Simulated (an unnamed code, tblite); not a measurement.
## Ligand exchange: C2H5F + SiH2(SiH3)F → C2H8Si + SiH2F2

Species: C2H5F `CCF`, singlet; SiH2(SiH3)F, singlet; C2H8Si `CC[SiH3]`, singlet; SiH2F2 `F[SiH2]F`, singlet. The partners trade F for SiH3: C–F and Si–SiH3 bonds give way to C–SiH3 and Si–F.

Shapes, held fixed at every level: PBE0-D4/def2-TZVP. Programs: unnamed code, tblite 0.8.0. The zero-point and thermal change to 298 K, harmonic and unscaled (PBE0-D4/def2-TZVP), is +0.1 kJ/mol.

| level | kind | ΔH(298 K) (kJ/mol) | less CCSD(T)/CBS estimate | core time (sum over the molecules) |
| --- | --- | --- | --- | --- |
| GFN1-xTB | semi-empirical | -242.9 | -13.2 | – |
| PBE-D4/def2-TZVPP | GGA | -197.9 | +31.8 | 13 s |
| r2SCAN-D4/def2-TZVPP | meta-GGA | -217.2 | +12.5 | 26 s |
| PBE0-D4/def2-TZVPP | global hybrid | -207.0 | +22.7 | 14 s |
| wB97X-V/def2-TZVPP | range-separated hybrid | -214.2 | +15.5 | 37 s |
| B2PLYP/def2-TZVPP | double hybrid | -225.1 | +4.6 | 24 s |
| MP2/def2-TZVPP | perturbation theory | -245.0 | -15.3 | – |
| CCSD(T)/def2-SVP | coupled cluster or CI | -204.9 | +24.8 | 11 s |
| CCSD(T)/CBS estimate | coupled cluster or CI | -229.7 | 0.0 | 5.5 min |

The highest level, CCSD(T)/CBS estimate, gives ΔH(298 K) = -229.7 kJ/mol; the levels span -245.0 to -197.9. The column of differences is taken from that level and isn't an error. No measured value is set beside it here. The CBS estimate extrapolates MP2 from def2-TZVPP and def2-QZVPP and adds CCSD(T) − MP2 in the triple-zeta set, cores frozen. Core time is wall time times threads, on shared x86 and Arm servers, and rough.

Run times, on various Arm Neoverse and Intel Xeon processors (where recorded): PBE0-D4/def2-TZVP vibrational analysis in the unnamed code (4 runs, 5 to 11 atoms), 4.1 s to 1.7 min each on 2 to 4 threads. Each time covers all that its run computed. Some hosts were shared, and the unnamed code was a development build.
